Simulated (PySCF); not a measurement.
C2H6O, charge -1, doublet, at the geometry of the source list (a state made from the parent by changing its charge; the spin is typed, not shown lowest) (in this run its highest filled SCF level lies above zero, so its values depend strongly on the basis, on diffuse functions most of all). Base run: MP2/pcseg-1 in PySCF.

PySCF was given this input:
```python
from pyscf import gto, scf, mp

mol = gto.Mole()
mol.atom = '''
    C     1.16640000    0.05490000   -0.08030000
    O    -0.03540000    0.25290000   -0.77830000
    C    -1.17010000   -0.02840000   -0.00110000
    H     1.26910000   -0.98730000    0.24800000
    H     1.22750000    0.70680000    0.80050000
    H     1.97150000    0.29950000   -0.76960000
    H    -1.17600000   -1.07450000    0.33100000
    H    -2.03540000    0.15660000   -0.63370000
    H    -1.21760000    0.61960000    0.88340000
'''
mol.basis = 'pcseg-1'
mol.charge = -1
mol.spin = 1
mol.verbose = 4
mol.build()

mf = scf.UHF(mol)
mf.kernel()

pt = mp.MP2(mf, frozen=3)
pt.kernel()
print('E(MP2) = %.10f' % pt.e_tot)
mf.analyze()
```

Variants of this job, named by their change:

| change | basis functions | E (Eh) | MP2 correlation (Eh) | SCF-reference HOMO (eV) | core-seconds (rough) |
|---|---|---|---|---|---|
| base | 72 | -154.36747 | -0.49708 | 4.07 | 2 |
| basis = STO-3G | 21 | -151.74600 | -0.13002 | 12.40 | 0.7 |
| basis = pcseg-0 | 39 | -153.73318 | -0.31769 | 4.99 | 0.8 |
| basis = 6-31G | 39 | -154.09355 | -0.32034 | 5.70 | 1 |
| basis = 6-31G* | 54 | -154.29445 | -0.45607 | 5.83 | 1 |
| basis = 6-31+G* | 66 | -154.43461 | -0.45070 | 2.24 | 2 |
| basis = cc-pVDZ | 72 | -154.39816 | -0.49974 | 4.64 | 2 |
| basis = def2-SVP | 72 | -154.27450 | -0.49559 | 4.51 | 2 |
| basis = 6-311++G** | 108 | -154.58897 | -0.51818 | 1.10 | 8 |
| basis = def2-SVPD | 111 | -154.37974 | -0.51578 | 2.61 | 6 |
| basis = aug-cc-pVDZ | 123 | -154.56073 | -0.51001 | 0.97 | 10 |
| basis = aug-pcseg-1 | 123 | -154.50865 | -0.50289 | 0.86 | 10 |
| basis = def2-TZVP | 129 | -154.59058 | -0.60089 | 3.68 | 20 |

Totals compare only among sets that treat the same electrons; sets with core potentials leave the core out.

Open shells are given as the SCF converged; they aren't shown to be the lowest states, and a large step between rows can be another state.
